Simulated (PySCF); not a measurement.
How the method moves the bond dissociation enthalpies of methyl vinyl ketone

Structure: `C=CC(C)=O` (C4H6O). Numbering: `[CH2:1]=[CH:2][C:3]([CH3:4])=[O:5]`

All levels share the PBE0-D3(BJ)/def2-SVP structures and the GFN2-xTB thermal terms; only the single-point energies (PySCF) change. Values are bond dissociation enthalpies (298 K, kJ/mol).

| level | C3–C4 | C4–H | C2–C3 | C2–H | C1–H | time |
| --- | --- | --- | --- | --- | --- | --- |
| OPBE/def2-TZVP | 304 | 382 | 364 | 412 | 452 | 2.3 min |
| TPSSh-D3(BJ)/def2-TZVP (grid 3) | 313 | 386 | 370 | 432 | 464 | 3.8 min |
| B3LYP-D3(BJ)/def2-TZVP | 324 | 386 | 378 | 433 | 467 | 93 s |
| LC-ωPBE/def2-TZVP | 326 | 384 | 379 | 429 | 455 | 2.9 min |
| PBE0-D3(BJ)/def2-TZVP | 332 | 381 | 390 | 426 | 458 | – |
| PBE0-D3(BJ)/6-311+G** | 336 | 382 | 391 | 429 | 458 | 60 s |
| PBE0-D3(BJ)/aug-cc-pVDZ | 341 | 378 | 394 | 427 | 456 | 76 s |
| PBE0-D3(BJ)/cc-pVDZ | 343 | 379 | 401 | 430 | 457 | 34 s |
| PBE0-D3(BJ)/pcseg-1 | 345 | 382 | 398 | 433 | 460 | 32 s |
| PBE0-D3(BJ)/def2-SVP | 346 | 382 | 405 | 433 | 459 | 31 s |
| PBE0-D3(BJ)/aug-pcseg-1 | 348 | 383 | 396 | 428 | 458 | 72 s |
| PBE0-D3(BJ)/6-31G* | 353 | 385 | 409 | 433 | 463 | 26 s |
| PBE0-D3(BJ)/6-31G | 362 | 379 | 419 | 431 | 465 | 20 s |

Times are wall times for all single points of a level on 1 thread of Arm Neoverse N1, a shared host; the dash marks the run that also made the structures. LC-ωPBE, OPBE ran on a slower path of this set-up, which computes the density-fitting integrals anew in every SCF cycle while the other levels store them. So the times needn't show the usual order of cost, and those levels read slower than they are.

The widest spread is that of C3–C4: 58 kJ/mol, from 304 to 362.

Caveats: the order of C4–H and C2–C3 is undecided: the gaps lie inside the method's error (some 10 kJ/mol, one structure a species); radicals beside a multiple bond are drawn in one resonance form, and their spin spreads.
